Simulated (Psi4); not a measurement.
# H2O2 (hydrogen peroxide), step by step, part 2 of 3

Psi4 1.11.

## Step 4: The doublet cation: a geometry optimisation at UCAM-B3LYP/def2-SVPD (density fitting) (run 3)

The input, job.in:

```
memory 1600 mb

molecule {
  1 2
  O
  O 1 1.423208
  H 1 0.967438 2 101.8569
  H 2 0.967438 1 101.85678 3 113.20675
  symmetry c1
}

set globals {
  basis def2-SVPD
  reference uks
  geom_maxiter 50
}

energy_value = optimize("cam-b3lyp")
print_variables()
```

Started as:

```console
$ psi4 job.in job.out -n 1
```

job.out:

```text
Psi4 1.11 release

gradient() will perform analytic gradient computation.

   => Loading Basis Set <=

    Name: DEF2-SVPD
    Role: ORBITAL
    Keyword: BASIS

         ---------------------------------------------------------
                                   SCF
                              UKS Reference
                        1 Threads,   1525 MiB Core
         ---------------------------------------------------------

  ==> Geometry <==

    Molecular point group: c1
    Full point group: C1

    Geometry (in Angstrom), charge = 1, multiplicity = 2:

       Center              X                  Y                   Z               Mass
    ------------   -----------------  -----------------  -----------------  -----------------
         O            0.025789958293    -0.017003152365    -0.711603941231    15.994914619570
         O            0.025789958293    -0.017003152365     0.711604058769    15.994914619570
         H            0.025789958293     0.929793418879    -0.910381546925     1.007825032230
         H           -0.844400665009    -0.390088685145     0.910379681497     1.007825032230

  Running in c1 symmetry.

  Rotational constants: A =     10.22472  B =      0.91072  C =      0.88126 [cm^-1]
  Rotational constants: A = 306529.51353  B =  27302.61338  C =  26419.50250 [MHz]
  Nuclear repulsion =   37.275940163935729

  Charge       = 1
  Multiplicity = 2
  Electrons    = 17
  Nalpha       = 9
  Nbeta        = 8

  ==> Algorithm <==

  SCF Algorithm Type is DF.
  DIIS enabled.
  MOM disabled.
  Fractional occupation disabled.
  Guess Type is SAD.
  Energy threshold   = 1.00e-08
  Density threshold  = 1.00e-08
  Integral threshold = 1.00e-12

  ==> Primary Basis <==

  Basis Set: DEF2-SVPD
    Blend: DEF2-SVPD
    Number of shells: 26
    Number of basis functions: 62
    Number of Cartesian functions: 66
    Spherical Harmonics?: true
    Max angular momentum: 2

  ==> DFT Potential <==

   => LibXC <=

    Version 7.1.2

   => Composite Functional: CAM-B3LYP <=

    CAM-B3LYP Hyb-GGA Exchange-Correlation Functional

    Deriv               =              1
    GGA                 =           TRUE
    Meta                =          FALSE

    Exchange Hybrid     =           TRUE
    MP2 Hybrid          =          FALSE

   => Exchange Functionals <=

    0.3500         Becke 88 [omega = 0.3300]
    0.4600   Short-range recipe for B88 functional - erf [omega = 0.3300]

   => Exact (HF) Exchange <=

    0.4600            HF,LR [omega = 0.3300]
    0.1900               HF

   => Correlation Functionals <=

    0.1900   Vosko, Wilk & Nusair (VWN5)
    0.8100   Lee, Yang & Parr

   => LibXC Density Thresholds  <==

    XC_HYB_GGA_XC_CAM_B3LYP:  1.00E-14

   => Molecular Quadrature <=

    Radial Scheme          =       TREUTLER
    Pruning Scheme         =           NONE
    Nuclear Scheme         =       TREUTLER

    Blocking Scheme        =         OCTREE
    BS radius alpha        =              1
    Pruning alpha          =              1
    Radial Points          =             75
    Spherical Points       =            302
    Total Points           =          88675
    Total Blocks           =            715
    Max Points             =            256
    Max Functions          =             62
    Weights Tolerance      =       1.00E-15

   => Loading Basis Set <=

    Name: (DEF2-SVPD AUX)
    Role: JKFIT
    Keyword: DF_BASIS_SCF

  ==> Integral Setup <==

  DFHelper Memory: AOs need 0.017 GiB; user supplied 0.963 GiB.
  SCF_SUBTYPE=INCORE selected. In-core MEM_DF algorithm will be used.
  Using in-core AOs.

  ==> MemDFJK: Density-Fitted J/K Matrices <==

    J tasked:                   Yes
    K tasked:                   Yes
    wK tasked:                  Yes
    Omega:                3.300E-01
    Memory [MiB]:               986
    Algorithm:                 Core
    Schwarz Cutoff:           1E-12
    Mask sparsity (%):       0.0000
    Fitting Condition:        1E-10

   => Auxiliary Basis Set <=

  Basis Set: (DEF2-SVPD AUX)
    Blend: DEF2-UNIVERSAL-JKFIT
    Number of shells: 62
    Number of basis functions: 190
    Number of Cartesian functions: 226
    Spherical Harmonics?: true
    Max angular momentum: 4

  Cached 100.0% of DFT collocation blocks in 0.155 [GiB].

  Minimum eigenvalue in the overlap matrix is 7.1482696252E-04.
  Reciprocal condition number of the overlap matrix is 1.1706387247E-04.
    Using symmetric orthogonalization.

  ==> Pre-Iterations <==

  SCF Guess: Superposition of Atomic Densities via on-the-fly atomic UHF (no occupation information).

   -------------------------
    Irrep   Nso     Nmo
   -------------------------
     A         62      62
   -------------------------
    Total      62      62
   -------------------------

  ==> Iterations <==

                           Total Energy        Delta E     RMS |[F,P]|

[... 5 lines left out ...]
   @DF-UKS iter   5:  -150.96488726682892   -1.03360e-05   2.55621e-05 DIIS
[... 5 lines left out ...]
   @DF-UKS iter  11:  -150.96489098111016   -5.29781e-11   2.99107e-08 DIIS
[... 13 lines left out ...]
   @S   Expected:                5.000000000E-01
[... 46 lines left out ...]
    Two-Electron Energy =                  99.3416308138609310
[... 28 lines left out ...]
 Dipole Y            :         -0.0792606            0.5057933            0.4265327
[... 131 lines left out ...]
	  Convergence Criteria     1.00e-06 *    3.00e-04 *             o    1.20e-03 *             o~
[... 122 lines left out ...]
   @DF-UKS iter   3:  -150.99311751415610   -2.06837e-03   5.69669e-04 ADIIS/DIIS
[... 5 lines left out ...]
   @DF-UKS iter   9:  -150.99417259198356   -1.74452e-06   3.43128e-06 DIIS
[... 5 lines left out ...]
   @DF-UKS iter  15:  -150.99417269239689   -1.87583e-12   9.72029e-09 DIIS
[... 13 lines left out ...]
   @S   Observed:                5.000000000E-01
[... 15 lines left out ...]
    DFT Exchange-Correlation Energy =     -12.8504395006371883
[... 28 lines left out ...]
 Dipole Z            :          0.0000002           -0.0000006           -0.0000004
[... 165 lines left out ...]
    Weights Tolerance      =       1.00E-15
[... 25 lines left out ...]
   @DF-UKS iter   4:  -151.00698386968961   -7.42257e-04   2.08723e-04 ADIIS/DIIS
[... 5 lines left out ...]
   @DF-UKS iter  10:  -151.00760836547238   -1.09218e-08   3.83686e-07 DIIS
[... 13 lines left out ...]
   @Spin Contamination Metric:   4.117789312E-03
[... 12 lines left out ...]
  @DF-UKS Final Energy:  -151.00760836639432
[... 8 lines left out ...]
    VV10 Nonlocal Energy =                  0.0000000000000000
[... 116 lines left out ...]
	                                 ==> Convergence Check <==
[... 97 lines left out ...]
   @DF-UKS iter   0:  -151.00129176241012   -1.51001e+02   8.17270e-04
[... 5 lines left out ...]
   @DF-UKS iter   6:  -151.00773071123817   -2.53125e-06   6.82143e-06 DIIS
[... 5 lines left out ...]
  Energy and wave function converged.
[... 14 lines left out ...]
    Final Occupation by Irrep:
[... 14 lines left out ...]
    Empirical Dispersion Energy =           0.0000000000000000
[... 69 lines left out ...]
    Weights Tolerance      =       1.00E-15
[... 143 lines left out ...]
                           Total Energy        Delta E     RMS |[F,P]|
[... 6 lines left out ...]
   @DF-UKS iter   5:  -151.00663186123185   -6.54115e-06   1.64998e-05 DIIS
[... 5 lines left out ...]
   @DF-UKS iter  11:  -151.00663605244577   -8.55493e-12   9.60321e-09 DIIS
[... 13 lines left out ...]
   @S   Observed:                5.000000000E-01
[... 15 lines left out ...]
    DFT Exchange-Correlation Energy =     -12.8886190597136352
[... 28 lines left out ...]
 Dipole Z            :         -0.0000002            0.0000002            0.0000001
[... 165 lines left out ...]
    Weights Tolerance      =       1.00E-15
[... 25 lines left out ...]
   @DF-UKS iter   4:  -151.00779193371733   -3.30803e-06   2.65864e-05 DIIS
[... 5 lines left out ...]
   @DF-UKS iter  10:  -151.00779679212039   -1.10816e-10   3.02039e-08 DIIS
[... 13 lines left out ...]
   @S   Expected:                5.000000000E-01
[... 15 lines left out ...]
    Two-Electron Energy =                 101.6027882201252055
[... 28 lines left out ...]
 Dipole Y            :         -0.0000006            0.0000041            0.0000035
[... 99 lines left out ...]
	  Convergence Criteria     1.00e-06 *    3.00e-04 *             o    1.20e-03 *             o
[... 91 lines left out ...]
   @DF-UKS iter   3:  -151.00779753183480   -4.68903e-08   1.44596e-06 DIIS
[... 5 lines left out ...]
   @DF-UKS iter   9:  -151.00779755986787   -9.74865e-12   6.36259e-09 DIIS
[... 13 lines left out ...]
   @S   Observed:                5.000000000E-01
[... 46 lines left out ...]
    DFT Exchange-Correlation Energy =     -12.8773451167218962
[... 28 lines left out ...]
 Dipole Z            :         -0.0000000            0.0000000            0.0000000
[... 2 lines left out ...]
 ------------------------------------------------------------------------------------

	total time  =          4 seconds =       0.07 minutes

         ------------------------------------------------------------
                                   SCF GRAD
         ------------------------------------------------------------

  ==> Geometry <==

    Molecular point group: c1
    Full point group: C1

    Geometry (in Angstrom), charge = 1, multiplicity = 2:

       Center              X                  Y                   Z               Mass
    ------------   -----------------  -----------------  -----------------  -----------------
         O            0.000007586487    -0.000000001252    -0.643938603587    15.994914619570
         O            0.000007586487    -0.000000001252     0.643938602073    15.994914619570
         H            0.000007586487     0.960860554001    -0.916509231013     1.007825032230
         H           -0.000248392582    -0.960860514269     0.916509255043     1.007825032230

  Nuclear repulsion =   39.593760873653039

   => Molecular Quadrature <=

    Radial Scheme          =       TREUTLER
    Pruning Scheme         =           NONE
    Nuclear Scheme         =       TREUTLER

    Blocking Scheme        =         OCTREE
    BS radius alpha        =              1
    Pruning alpha          =              1
    Radial Points          =             75
    Spherical Points       =            302
    Total Points           =          88676
    Total Blocks           =            709
    Max Points             =            255
    Max Functions          =             62
    Weights Tolerance      =       1.00E-15

  -Total Gradient:
     Atom            X                  Y                   Z
    ------   -----------------  -----------------  -----------------
       1        0.000006746498    -0.000016107745     0.000019229584
       2        0.000006782935     0.000016100230    -0.000019230390
       3       -0.000006764398    -0.000004464935     0.000019781370
       4       -0.000006760771     0.000004472453    -0.000019780564

	total time  =          0 seconds =       0.00 minutes

    			-----------------------------------------

    			 OPTKING 3.0: for geometry optimizations

    			        with contributions from

    			-----------------------------------------

	                            ===> Fragment 1 <==

	 Z (Atomic Numbers)          Masses                          Geom
	       8.000000            15.994915          0.00001434 -0.00000000 -1.21686760
	       8.000000            15.994915          0.00001434 -0.00000000  1.21686760
	       1.000000             1.007825          0.00001434  1.81576329 -1.73195144
	       1.000000             1.007825         -0.00046939 -1.81576322  1.73195148

	 - Coordinate -           - BOHR/RAD -       - ANG/DEG -
	 R(1,2)           =         2.433735           1.287877
	 R(1,3)           =         1.887408           0.998773
	 R(2,4)           =         1.887408           0.998773
	 B(1,2,4)         =         1.847208         105.837233
	 B(2,1,3)         =         1.847208         105.837231
	 D(3,1,2,4)       =         3.141326         179.984736

	        --- Internal Coordinate Step in ANG or DEG, aJ/ANG or AJ/DEG ---
	-------------------------------------------------------------------------------
	           Coordinate      Previous         Force          Change          New
	           ----------      --------        ------          ------        ------
	               R(1,2)       1.28788        0.00030        0.00001       1.28789
	               R(1,3)       0.99877        0.00009        0.00001       0.99878
	               R(2,4)       0.99877        0.00009        0.00001       0.99878
	             B(1,2,4)     105.83723        0.00000        0.00663     105.84386
	             B(2,1,3)     105.83723        0.00000        0.00663     105.84386
	           D(3,1,2,4)     179.98474        0.00000        0.01866     180.00339
	-------------------------------------------------------------------------------

	                                 ==> Convergence Check <==

	Measures of convergence in internal coordinates in au.

	Criteria marked as inactive (o), active & met (*), and active & unmet ( ).

	----------------------------------------------------------------------------------------------
	   Step    Total Energy     Delta E     Max Force     RMS Force      Max Disp      RMS Disp
	----------------------------------------------------------------------------------------------
	  Convergence Criteria     1.00e-06 *    3.00e-04 *             o    1.20e-03 *             o
	----------------------------------------------------------------------------------------------
	     7    -151.00779756   -7.68e-07 *    3.70e-05 *    2.40e-05 o    3.26e-04 *    1.50e-04 o  ~
	----------------------------------------------------------------------------------------------

Next Geometry in Ang
	Fragment 1 (Ang)

	    O  -0.0000706341   0.0000401111  -0.6439449866
	    O  -0.0000706448  -0.0000400865   0.6439449973
	    H   0.0000858171   0.9608958456  -0.9165697856
	    H  -0.0001701714  -0.9608958330   0.9165697974

    Final optimized geometry and variables:
    Molecular point group: c1
    Full point group: C1

    Geometry (in Angstrom), charge = 1, multiplicity = 2:

    O
    O             1    1.287877
    H             1    0.998773      2  105.837231
    H             2    0.998773      1  105.837233      3  179.984736

  Variable Map:
  ----------------------------------------------------------------------------
  "CURRENT ENERGY"              =>    -151.007797559868
  "CURRENT REFERENCE ENERGY"    =>    -151.007797559868
  "DD SOLVATION ENERGY"         =>       0.000000000000
  "DFT FUNCTIONAL TOTAL ENERGY" =>    -151.007797559868
  "DFT TOTAL ENERGY"            =>    -151.007797559868
  "DFT VV10 ENERGY"             =>       0.000000000000
  "DFT XC ENERGY"               =>     -12.877345116722
  "GRID ELECTRONS ALPHA"        =>       8.999999483193
  "GRID ELECTRONS BETA"         =>       7.999999610941
  "GRID ELECTRONS TOTAL"        =>      16.999999094134
  "NUCLEAR REPULSION ENERGY"    =>      39.593760873653
  "ONE-ELECTRON ENERGY"         =>    -279.316075050852
  "OPTIMIZATION ITERATIONS"     =>       7.000000000000
  "PCM POLARIZATION ENERGY"     =>       0.000000000000
  "PE ENERGY"                   =>       0.000000000000
  "SCF ITERATION ENERGY"        =>    -151.007797559868
  "SCF ITERATIONS"              =>       9.000000000000
  "SCF TOTAL ENERGY"            =>    -151.007797559868
  "TWO-ELECTRON ENERGY"         =>     101.591861734053
  "XC GRID RADIAL POINTS"       =>      75.000000000000
  "XC GRID SPHERICAL POINTS"    =>     302.000000000000
  "XC GRID TOTAL POINTS"        =>   88676.000000000000

  Array Variable Map:
  ----------------------------------------------------------------------------
  "CURRENT DIPOLE"              =>      -0.000192139742 ... 0.000000017273 1 by 3
  "CURRENT GRADIENT"            =>       0.000006746498 ... -0.000019780564 4 by 3
  "DFT TOTAL GRADIENT"          =>       0.000006746498 ... -0.000019780564 4 by 3
  "SCF DIPOLE"                  =>      -0.000192139742 ... 0.000000017273 1 by 3
  "SCF TOTAL ENERGIES"          =>    -151.006490070918 ... -151.007797559868 1 by 10
  "SCF TOTAL GRADIENT"          =>       0.000006746498 ... -0.000019780564 4 by 3

    Psi4 run time: 0:00:33.49

[set-up sections that repeat, and orbital energies of the middle runs, are left out above]
```

Standard output:

```text
Optimizer: Optimization complete!
```

Run time: 35 s. Hardware: 1 thread of Intel Xeon 6975P-C (Granite Rapids), shared host; peak memory 0.4 GiB.

Step by step:

| step | energy from the first frame kept (eV) | largest force (eV/Å) |
| --- | --- | --- |
| 0 | 0.0000 | 4.8721 |
| 1 | -0.7968 | 2.4950 |
| 2 | -1.1624 | 0.4449 |
| 3 | -1.1658 | 0.1805 |
| 4 | -1.1359 | 1.9250 |
| 5 | -1.1675 | 0.0200 |
| 6 | -1.1675 | 0.0013 |

After the run. Bond lengths: O1–O2 1.288 Å, O1–H3 0.999 Å, O2–H4 0.999 Å. Angles: O1–O2–H4 105.8°, O2–O1–H3 105.8°.

## Step 5: The doublet anion: the energy at UCAM-B3LYP/def2-SVPD (density fitting) (run 4)

The input, h2o2.xyz:

```xyz
4
H2O2
O     -0.484944    -0.581053     0.034172
O      0.046325     0.728389     0.203391
H      0.185925    -1.125530     0.469391
H      0.254461     0.977754    -0.707890
```

The input, h2o2.py:

```python
import psi4

psi4.set_memory('1600 MB')
psi4.set_num_threads(1)
psi4.set_output_file('run.log', False)

with open('h2o2.xyz') as f:
    atoms = ''.join(f.readlines()[2:])
m = psi4.geometry('-1 2\n' + atoms + 'symmetry c1')

psi4.set_options(dict(basis='def2-SVPD', reference='uks'))

E, wfn = psi4.energy('cam-b3lyp', molecule=m, return_wfn=True)
print(f'cam-b3lyp energy: {E:.10f} Eh')
```

Started as:

```console
$ python h2o2.py
```

run.log, cut to the lines that bear on the results:

```text
[...]
  Running in c1 symmetry.
[...]
  Nuclear repulsion =   37.275945651647369
[...]
  Multiplicity = 2
[...]
  Nalpha       = 10
  Nbeta        = 9
[...]
    Number of basis functions: 62
[...]
   @DF-UKS iter   1:  -150.91310098009723   -4.52787e-03   1.46576e-02 DIIS/ADIIS
[...]
   @DF-UKS iter  11:  -151.32762549637516   -1.28758e-07   3.28892e-07 DIIS
[...]
   @S^2 Observed:                7.513432250E-01
[...]
  @DF-UKS Final Energy:  -151.32762549637516
   => Energetics <=
    Nuclear Repulsion Energy =             37.2759456516473691
    One-Electron Energy =                -286.0020764212609947
    Two-Electron Energy =                 110.5998857087122502
    DFT Exchange-Correlation Energy =     -13.2013804354737694
    Empirical Dispersion Energy =           0.0000000000000000
    VV10 Nonlocal Energy =                  0.0000000000000000
    Total Energy =                       -151.3276254963751626
[...]
```

The script printed:

```text
cam-b3lyp energy: -151.3276254964 Eh
```

Run time: 4.8 s. Hardware: 1 thread of Intel Xeon 6975P-C (Granite Rapids), shared host; peak memory 0.36 GiB.

(Continued in part 3 of 3.)
